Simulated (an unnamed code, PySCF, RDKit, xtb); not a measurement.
# C3H3ClO: which of the isomers drawn lies lowest?, part 2 of 2

A sample of isomers of C3H3ClO is drawn. Aim: find which of them has the lowest free energy at 298.15 K, then its properties. The sample is small against all isomers, and the most stable one of this formula need not be in it.

xtb, the unnamed code and PySCF; isolated molecules. Earlier steps stand in the parts before.

### Step 12. Putting it together

Energies in kcal/mol from c102a; G adds the thermal terms to the CCSD(T)/def2-SVP + MP2/def2-TZVPP - MP2/def2-SVP energy. The columns left of the relaxed level are at the tight-binding geometries.

```
label      SMILES     spin  GFN2-xTB  HF/STO-3G  r2SCAN-D4/def2-SVP  r2SCAN-D4/def2-SVP, relaxed  HF/def2-SVP  MP2/def2-SVP  CCSD(T)/def2-SVP + MP2/def2-TZVPP - MP2/def2-SVP    G  share at equilibrium     T1
c102a  O=C/C=C/Cl  singlet       0.0        0.0                 0.0                          0.0          0.0           0.0                                               0.0  0.0                67.1 %  0.014
c654b  C=C(Cl)C=O  singlet       2.4       -0.4                 1.5                          1.5          1.3           0.7                                               0.7  0.6                24.9 %  0.014
c364a  O=C/C=C\Cl  singlet       0.6        0.3                 1.1                          1.0          0.8           1.0                                               1.2  1.3                 8.0 %  0.014
```

Lowest found: c102a, `O=C/C=C/Cl`, a singlet of point group Cs. Bond lengths: C1–C2 1.469 Å, C2–C3 1.345 Å, C3–Cl4 1.715 Å, C1–O5 1.211 Å, C1–H6 1.125 Å, C2–H7 1.095 Å, C3–H8 1.096 Å. Angles: C1–C2–C3 119.5°, C2–C1–O5 124.0°, C2–C3–Cl4 124.3°, C1–C2–H7 118.1°, C3–C2–H7 122.4°, C2–C1–H6 114.5°, O5–C1–H6 121.5°, C2–C3–H8 122.2°, Cl4–C3–H8 113.5°.

```xyz
8

C    -1.4683    0.0796   -0.5804
C    -0.2217   -0.2043    0.1430
C     0.9180    0.3989   -0.2379
Cl    2.4379    0.1571    0.5180
O    -2.5387   -0.4171   -0.3068
H    -1.3595    0.8100   -1.4296
H    -0.2609   -0.9076    0.9808
H     0.9537    1.1029   -1.0774
```

### Step 13. Density, orbitals and dipole (PBE0/def2-TZVPD)

Input file input.yaml:

```yaml
crystal:
  periodic: [false, false, false]
  atoms:
    - {symbol: C, position_ang: [-1.468344, 0.079642, -0.580370]}
    - {symbol: C, position_ang: [-0.221720, -0.204308, 0.143024]}
    - {symbol: C, position_ang: [0.918012, 0.398894, -0.237912]}
    - {symbol: Cl, position_ang: [2.437943, 0.157070, 0.517980]}
    - {symbol: O, position_ang: [-2.538713, -0.417093, -0.306783]}
    - {symbol: H, position_ang: [-1.359526, 0.810013, -1.429598]}
    - {symbol: H, position_ang: [-0.260871, -0.907608, 0.980752]}
    - {symbol: H, position_ang: [0.953708, 1.102862, -1.077449]}
basis:
  gaussian:
    orbitals: def2-TZVPD
magnetization:
  spin_polarized: false
hamiltonian:
  xc: pbe0
output:
  forces: true
  orbitals: {seedname: orbitals}
```

Run with:

```bash
$ dft run input.yaml --threads 2 --pin off --max-ram 5220MiB --events-out events.jsonl --progress --plain --runs-dir runs
```

Output, shortened:

```text
Warning: RAYON_NUM_THREADS=2 ignored (pool sized by the plan → 2); use --threads N
Functional definition: PBE0
  name "PBE0"
[...]
1167 factors; their error is unknown
[...]
mean field -17720.89828298 eV, -651.2310002431 hartree, gradient 3.0e-5 eV, S^2 0.000000; 0 other end points of the search recorded, 0 dependent functions left out
[...]
reference -17720.89833260 eV, -651.2310020669 hartree; 23, 23 occupied and 201, 201 virtual orbitals, 1167 factors
Total energy: -17720.89833260 eV, -651.2310020669 hartree
Atom 0 at    -1.468344     0.079642    -0.580370 Å, force    -0.201513     0.016082    -0.080932 eV/Å
Atom 1 at    -0.221720    -0.204308     0.143024 Å, force     0.494352     0.123529     0.001818 eV/Å
Atom 2 at     0.918012     0.398894    -0.237912 Å, force    -0.445344    -0.136959     0.029462 eV/Å
Atom 3 at     2.437943     0.157070     0.517980 Å, force    -0.315982     0.033779    -0.137167 eV/Å
Atom 4 at    -2.538713    -0.417093    -0.306783 Å, force     0.561352     0.271232    -0.156455 eV/Å
Atom 5 at    -1.359526     0.810013    -1.429598 Å, force    -0.105454    -0.285234     0.312487 eV/Å
Atom 6 at    -0.260871    -0.907608     0.980752 Å, force     0.025635     0.234623    -0.275719 eV/Å
Atom 7 at     0.953708     1.102862    -1.077449 Å, force    -0.013047    -0.257052     0.306506 eV/Å
Dipole moment:     0.493857     0.236184    -0.134669 e Å
```

Wall time 5.1 s (2 threads of Intel Xeon Platinum 8375C at 2.90GHz (Ice Lake), shared host); peak memory 0.57 GiB.

### Step 14. Frequencies after a tight-binding relaxation (GFN2-xTB)

Input file start.xyz:

```xyz
8
c102a
C     -1.468344     0.079642    -0.580370
C     -0.221720    -0.204308     0.143024
C      0.918012     0.398894    -0.237912
Cl     2.437943     0.157070     0.517980
O     -2.538713    -0.417093    -0.306783
H     -1.359526     0.810013    -1.429598
H     -0.260871    -0.907608     0.980752
H      0.953708     1.102862    -1.077449
```

Run with:

```bash
$ xtb start.xyz --gfn 2 --ohess tight
```

Output, shortened:

```text
* xtb version 6.7.1
[...]
          :  # basis functions                  29          :
[...]
          :  # electrons                        28          :
[...]
          :  Hamiltonian                  GFN2-xTB          :
[...]
          :  net charge                          0          :
          :  unpaired electrons                  0          :
[...]
   *** convergence criteria satisfied after 13 iterations ***
[...]
   *** GEOMETRY OPTIMIZATION CONVERGED AFTER 6 ITERATIONS ***
[...]
   *** convergence criteria satisfied after 3 iterations ***
[...]
         ::                     SUMMARY                     ::
         :::::::::::::::::::::::::::::::::::::::::::::::::::::
         :: total energy             -16.511949139259 Eh    ::
         :: gradient norm              0.000201491955 Eh/a0 ::
         :: HOMO-LUMO gap              2.823707292420 eV    ::
         ::.................................................::
         :: SCC energy               -16.677483818870 Eh    ::
         :: -> isotropic ES            0.023669565396 Eh    ::
         :: -> anisotropic ES          0.000323350585 Eh    ::
         :: -> anisotropic XC          0.005205869292 Eh    ::
         :: -> dispersion             -0.004371246895 Eh    ::
         :: repulsion energy           0.165534679611 Eh    ::
         :: add. restraining           0.000000000000 Eh    ::
         :: total charge              -0.000000000000 e     ::
         :::::::::::::::::::::::::::::::::::::::::::::::::::::
[...]
        14        2.0000           -0.4169227             -11.3450 (HOMO)
        15                         -0.3131533              -8.5213 (LUMO)
[...]
     #   Z          covCN         q      C6AA      α(0)
     1   6 C        2.766     0.210    23.541     7.946
     2   6 C        2.931    -0.065    29.613     8.924
     3   6 C        2.808     0.064    26.553     8.442
     4  17 Cl       0.937    -0.097   102.157    15.463
     5   8 O        0.857    -0.311    19.990     5.994
     6   1 H        0.922     0.020     2.728     2.583
     7   1 H        0.926     0.094     1.837     2.119
     8   1 H        0.926     0.084     1.942     2.179
[...]
          | TOTAL ENERGY              -16.511949139296 Eh   |
          | TOTAL ENTHALPY            -16.455246039797 Eh   |
          | TOTAL FREE ENERGY         -16.490855219982 Eh   |
          | GRADIENT NORM               0.000201274704 Eh/α |
[...]
```

### Step 15. Electronic excitations (TD-PBE0/def2-SVPD)

An in-house driver calls PySCF's response routines at TD-PBE0/def2-SVPD; it has no typed input.

Output:

```text
coarse grid: 7832 points
cycle   1  E = -650.6684788910  dE =  6.869e-01  |g| = 7.487e-01  |ddm| = 4.144e+00
cycle   2  E = -650.0583333450  dE =  6.101e-01  |g| = 1.819e+00  |ddm| = 5.040e+00
cycle   3  E = -650.7931840856  dE = -7.349e-01  |g| = 7.214e-02  |ddm| = 4.277e+00
cycle   4  E = -650.7939385271  dE = -7.544e-04  |g| = 5.489e-02  |ddm| = 2.038e-01
cycle   5  E = -650.7946607104  dE = -7.222e-04  |g| = 1.269e-02  |ddm| = 1.043e-01
cycle   6  E = -650.7946974977  dE = -3.679e-05  |g| = 4.824e-03  |ddm| = 2.729e-02
cycle   7  E = -650.7947018514  dE = -4.354e-06  |g| = 2.223e-03  |ddm| = 8.167e-03
final grid: 72696 points
cycle   8  E = -650.8738488021  dE =  5.412e-06  |g| = 1.207e-02  |ddm| = 6.695e-02
cycle   9  E = -650.8737344978  dE =  1.143e-04  |g| = 2.605e-02  |ddm| = 5.538e-02
cycle  10  E = -650.8738805637  dE = -1.461e-04  |g| = 1.186e-03  |ddm| = 3.723e-02
cycle  11  E = -650.8738808800  dE = -3.163e-07  |g| = 2.982e-04  |ddm| = 2.422e-03
cycle  12  E = -650.8738809019  dE = -2.192e-08  |g| = 9.490e-05  |ddm| = 6.463e-04
cycle  13  E = -650.8738809038  dE = -1.854e-09  |g| = 3.523e-05  |ddm| = 1.643e-04
cycle  14  E = -650.8738809041  dE = -3.301e-10  |g| = 7.428e-06  |ddm| = 6.168e-05
converged SCF energy = -650.8738809041

Static polarisability (au): isotropic 58.921, principal 35.880 48.446 92.439

Singlet excitations
state   eV       nm        f      main configurations
  1   3.6278    341.8   0.00015   H->L 0.97
  2   5.6484    219.5   0.47784   H-1->L 0.94
  3   5.9997    206.7   0.00002   H-2->L 0.97
  4   6.6620    186.1   0.00062   H->L+2 0.94
  5   7.0410    176.1   0.00150   H-1->L+1 0.95
  6   7.1946    172.3   0.02023   H->L+1 0.95
  7   7.5540    164.1   0.06652   H->L+3 0.78
  8   7.7568    159.8   0.00009   H-1->L+3 0.95

Triplet excitations (Tamm-Dancoff, eV): 3.0876 3.3763 5.8318
```

The roots found:

```
excited state  energy (eV)  strength
            1        3.628    0.0001
            2        5.648    0.4778
            3        6.000    0.0000
            4        6.662    0.0006
            5        7.041    0.0015
            6        7.195    0.0202
            7        7.554    0.0665
            8        7.757    0.0001
```

### Step 16. NMR shieldings (GIAO PBE0/pcSseg-1)

An in-house driver calls PySCF's response routines at GIAO PBE0/pcSseg-1; it has no typed input.

Output:

```text
coarse grid: 7832 points
cycle   1  E = -650.9294257327  dE =  7.292e-01  |g| = 7.840e-01  |ddm| = 2.646e+00
cycle   2  E = -650.3219976631  dE =  6.074e-01  |g| = 1.844e+00  |ddm| = 3.427e+00
cycle   3  E = -651.0594115363  dE = -7.374e-01  |g| = 8.015e-02  |ddm| = 2.849e+00
cycle   4  E = -651.0604756857  dE = -1.064e-03  |g| = 5.659e-02  |ddm| = 1.331e-01
cycle   5  E = -651.0611926889  dE = -7.170e-04  |g| = 1.457e-02  |ddm| = 6.126e-02
cycle   6  E = -651.0612391569  dE = -4.647e-05  |g| = 5.680e-03  |ddm| = 1.748e-02
cycle   7  E = -651.0612447966  dE = -5.640e-06  |g| = 2.402e-03  |ddm| = 5.796e-03
final grid: 72696 points
cycle   8  E = -651.1008997068  dE =  5.399e-06  |g| = 1.341e-02  |ddm| = 2.005e-02
cycle   9  E = -651.1007718239  dE =  1.279e-04  |g| = 2.832e-02  |ddm| = 3.683e-02
cycle  10  E = -651.1009359050  dE = -1.641e-04  |g| = 1.435e-03  |ddm| = 2.663e-02
cycle  11  E = -651.1009362631  dE = -3.581e-07  |g| = 4.381e-04  |ddm| = 1.302e-03
cycle  12  E = -651.1009363081  dE = -4.497e-08  |g| = 1.185e-04  |ddm| = 4.517e-04
cycle  13  E = -651.1009363109  dE = -2.872e-09  |g| = 3.856e-05  |ddm| = 1.106e-04
cycle  14  E = -651.1009363113  dE = -3.738e-10  |g| = 8.644e-06  |ddm| = 4.328e-05
converged SCF energy = -651.1009363113

GIAO shielding tensors (ppm)
atom      isotropic    diamagn.    paramagn.     s11        s22        s33       span
  0 C       -7.668     247.262    -254.930    -98.635    -10.206     85.838    184.472
  1 C       40.383     254.882    -214.498    -59.962     53.635    127.478    187.440
  2 C       20.949     254.691    -233.742    -88.790     23.320    128.317    217.107
  3 Cl     683.888    1145.851    -461.963    464.767    740.593    846.304    381.536
  4 O     -379.278     396.203    -775.481  -1059.093   -431.381    352.641   1411.734
  5 H       21.765      27.571      -5.805     20.329     21.141     23.827      3.497
  6 H       24.695      30.455      -5.760     20.994     23.568     29.522      8.528
  7 H       24.246      29.330      -5.085     21.485     23.717     27.534      6.049
```

Isotropic shieldings, averaged over atoms that the bond graph makes equivalent (absolute, not shifts):

```
atoms  shielding (ppm)
   C1             -7.7
   C2             40.4
   C3             20.9
  Cl4            683.9
   O5           -379.3
   H6            21.77
   H7            24.69
   H8            24.25
```

### Step 17. The cation at the same geometry (PBE0/def2-TZVPD)

Changes to input.yaml since step 13:

```diff
@@ -14,8 +14,7 @@
     orbitals: def2-TZVPD
+total_charge: 1
 magnetization:
-  spin_polarized: false
+  spin_polarized: true
+  initial_magnetization: 1
 hamiltonian:
   xc: pbe0
-output:
-  forces: true
-  orbitals: {seedname: orbitals}
```

Run with:

```bash
$ dft run input.yaml --threads 2 --pin off --max-ram 5220MiB --events-out events.jsonl --progress --plain --runs-dir runs
```

Output:

```text
Warning: RAYON_NUM_THREADS=2 ignored (pool sized by the plan → 2); use --threads N
[... 2 set-up lines as earlier in the session ...]
  parameter a = 0.25
  parameter kappa = 0.804
  parameter beta = 0.06672455060314922
  exchange = (1 - a)*pbe_x(kappa = kappa, mu = beta*pi^2/3) + a*exact_x
  correlation = pbe_c(beta = beta)
1167 factors; their error is unknown
mean field evaluation 1: about -17686.7137 eV, gradient 6.7e1 eV
mean field evaluation 2: about -17247.2388 eV, gradient 2.1e2 eV
mean field evaluation 4: about -17693.1388 eV, gradient 6.3e1 eV
mean field evaluation 8: about -17710.9476 eV, gradient 3.1e0 eV
mean field evaluation 16: about -17711.0200 eV, gradient 6.3e-3 eV
mean field evaluation 32: about -17711.0200 eV, gradient 1.4e-5 eV
mean field -17711.01996244 eV, -650.8679786590 hartree, gradient 1.4e-5 eV, S^2 0.759898; 2 other end points of the search recorded, 0 dependent functions left out
reference -17711.02000188 eV, -650.8679801084 hartree; 23, 22 occupied and 201, 202 virtual orbitals, 1167 factors
Total energy: -17711.02000188 eV, -650.8679801084 hartree
```

Run time: 16 s. Hardware: 2 threads of Intel Xeon Platinum 8375C at 2.90GHz (Ice Lake), shared host; peak memory 0.93 GiB.

Difference from the parent: 9.88 eV.

### Step 18. The anion at the same geometry (PBE0/def2-TZVPD)

Changes to input.yaml since step 17:

```diff
@@ -14,3 +14,3 @@
     orbitals: def2-TZVPD
-total_charge: 1
+total_charge: -1
 magnetization:
@@ -19,2 +19,4 @@
 hamiltonian:
-  xc: pbe0
+  xc: {name: PBE0}
+scf:
+  lower_state_search: "off"
```

Run with:

```bash
$ dft run input.yaml --threads 2 --pin off --max-ram 5220MiB --events-out events.jsonl --progress --plain --runs-dir runs
```

Output, shortened:

```text
Warning: RAYON_NUM_THREADS=2 ignored (pool sized by the plan → 2); use --threads N
[... 2 set-up lines as earlier in the session ...]
[...]
1167 factors; their error is unknown
[...]
mean field -17721.19060864 eV, -651.2417430132 hartree, gradient 6.0e-6 eV, S^2 0.761882; 0 other end points of the search recorded, 0 dependent functions left out
reference -17721.19065548 eV, -651.2417447343 hartree; 24, 23 occupied and 200, 201 virtual orbitals, 1167 factors
Total energy: -17721.19065548 eV, -651.2417447343 hartree
Checks for a lower state left out: stability, starts, cluster_reference, orbital_swaps, neighbouring_geometries, increment
```

Wall time 4.5 s (2 threads of Intel Xeon Platinum 8375C at 2.90GHz (Ice Lake), shared host); peak memory 0.63 GiB.

Parent less the species with the added electron: 0.29 eV.

### Step 19. The triplet at the same geometry (PBE0/def2-TZVPD)

Input file input.yaml:

```yaml
basis:
  gaussian: {orbitals: def2-TZVPD}
crystal:
  periodic: [false, false, false]
  atoms:
    - symbol: C
      position_ang: [-1.468344, 0.079642, -0.580370]
    - symbol: C
      position_ang: [-0.221720, -0.204308, 0.143024]
    - symbol: C
      position_ang: [0.918012, 0.398894, -0.237912]
    - symbol: Cl
      position_ang: [2.437943, 0.157070, 0.517980]
    - symbol: O
      position_ang: [-2.538713, -0.417093, -0.306783]
    - symbol: H
      position_ang: [-1.359526, 0.810013, -1.429598]
    - symbol: H
      position_ang: [-0.260871, -0.907608, 0.980752]
    - symbol: H
      position_ang: [0.953708, 1.102862, -1.077449]
magnetization: {spin_polarized: true, initial_magnetization: 2}
hamiltonian: {xc: {name: PBE0}}
```

Run with:

```bash
$ dft run input.yaml --threads 2 --pin off --max-ram 5220MiB --events-out events.jsonl --progress --plain --runs-dir runs
```

Output, shortened:

```text
Warning: RAYON_NUM_THREADS=2 ignored (pool sized by the plan → 2); use --threads N
[... 7 set-up lines as earlier in the session ...]
1167 factors; their error is unknown
mean field evaluation 1: about -17699.5671 eV, gradient 5.5e1 eV
mean field evaluation 2: about -17355.5311 eV, gradient 2.0e2 eV
mean field evaluation 4: about -17700.3275 eV, gradient 6.0e1 eV
mean field evaluation 8: about -17717.7863 eV, gradient 1.5e0 eV
mean field evaluation 16: about -17717.8337 eV, gradient 9.0e-3 eV
mean field evaluation 32: about -17717.1935 eV, gradient 8.3e0 eV
mean field -17717.83368047 eV, -651.1183781784 hartree, gradient 1.9e-5 eV, S^2 2.032057; 2 other end points of the search recorded, 0 dependent functions left out
reference -17717.83372872 eV, -651.1183799513 hartree; 24, 22 occupied and 200, 202 virtual orbitals, 1167 factors
Total energy: -17717.83372872 eV, -651.1183799513 hartree
```

Wall time 9.9 s (2 threads of Intel Xeon Platinum 8375C at 2.90GHz (Ice Lake), shared host); peak memory 0.68 GiB.

It lies 3.06 eV above the singlet.

### Step 20. Stability of the closed-shell solution (PBE0/def2-SVP)

Input file calc.py:

```python
# O=C/C=C/Cl
from pyscf import gto, dft

mol = gto.Mole()
mol.atom = [
    ('C', (-1.468344, 0.079642, -0.580370)),
    ('C', (-0.221720, -0.204308, 0.143024)),
    ('C', (0.918012, 0.398894, -0.237912)),
    ('Cl', (2.437943, 0.157070, 0.517980)),
    ('O', (-2.538713, -0.417093, -0.306783)),
    ('H', (-1.359526, 0.810013, -1.429598)),
    ('H', (-0.260871, -0.907608, 0.980752)),
    ('H', (0.953708, 1.102862, -1.077449)),
]
mol.spin = 0
mol.charge = 0
mol.verbose = 3
mol.max_memory = 3720
mol.basis = 'def2-svp'
mol.build()

myscf = dft.RKS(mol, xc='pbe0')
myscf = myscf.density_fit(auxbasis='def2-universal-jkfit')
myscf.max_cycle = 100
myscf.grids.level = 3
myscf.kernel()
if not myscf.converged:
    myscf = myscf.newton().run(myscf.mo_coeff, myscf.mo_occ)

e_tot = myscf.e_tot
print('E = %.10f Eh' % e_tot)
mo_i, mo_e, stable_i, stable_e = myscf.stability(internal=True, external=True, return_status=True)
print('stable: internal', stable_i, 'external', stable_e)
```

Run with:

```bash
$ OMP_NUM_THREADS=2 python calc.py
```

Output:

```text
<dir> SyntaxWarning: invalid escape sequence '\W'
  S = {(paw_set(r)[0], bool(re.search(r"spin_orbit\W+true|paw_fr", str((r.get("files") or {}).get("input") or "")) or re.search("(?i)spin.orbit\W+(value\W+)?(true|yes)|value\W+spin-orbit", json.dumps(r.get("inputs"), default=str)))) for r in records}
converged SCF energy = -650.853890637052
E = -650.8538906371 Eh
<class 'pyscf.df.df_jk.DFRKS'> wavefunction is stable in the internal stability analysis
<class 'pyscf.df.df_jk.DFRKS'> wavefunction is stable in the real -> complex stability analysis
<class 'pyscf.df.df_jk.DFRKS'> wavefunction is stable in the RHF/RKS -> UHF/UKS stability analysis
stable: internal True external True
```

### Step 21. Results

The summary covers parts 1 to 2.

| quantity | value |
| --- | --- |
| lowest structure found | O=C/C=C/Cl, singlet, Cs |
| next finalist | C=C(Cl)C=O, singlet, 0.6 kcal/mol higher in G |
| share at equilibrium, among the finalists | 67.1 % |
| funnel | 6 starts, 6 minima at GFN2-xTB from these starts (7 with those found later), 7 screening runs, 3 relaxed, 3 ranked |
| harmonic wavenumbers, lowest and highest (r2SCAN-D4/def2-SVP) | 137 and 3198 cm⁻¹ |
| rotational constants, same geometry | 1.245, 0.04758, 0.04583 cm⁻¹ |
| dipole moment (PBE0/def2-TZVPD) | 2.71 D |
| HOMO energy (PBE0/def2-TZVPD) | -7.81 eV |
| LUMO energy (PBE0/def2-TZVPD) | -2.24 eV |
| HOMO–LUMO gap (PBE0/def2-TZVPD) | 5.58 eV |
| lowest excitation (TD-PBE0/def2-SVPD) | 3.63 eV (f = 0.000) |
| strongest of the states computed, same level | 5.65 eV (f = 0.478) |
| lowest triplet excitation, same level, Tamm-Dancoff | 3.09 eV |
| vertical ionisation energy | 9.88 eV |
| vertical electron affinity | 0.29 eV |
| vertical triplet less singlet | +3.06 eV |

What this shows: `O=C/C=C/Cl` comes out lowest. Its margin of 0.6 kcal/mol is inside the likely error of CCSD(T)/def2-SVP + MP2/def2-TZVPP - MP2/def2-SVP with harmonic terms (about 1.5 kcal/mol), so the order of the first two is not settled. GFN2-xTB, r2SCAN-D4/def2-SVP, r2SCAN-D4/def2-SVP, relaxed, HF/def2-SVP and MP2/def2-SVP already put its bonding pattern lowest among the structures in one piece; HF/STO-3G favours the singlet C=C(Cl)C=O (c654a, not a finalist). Lowest found is not proven lowest: the search is finite, and each finalist counts with one conformer. Only 3 drawn patterns were tried, so whole families of isomers are missing, and the result ranks this sample alone. The lowest isomer need not be the one that is made and kept in a bottle, which depends on barriers.
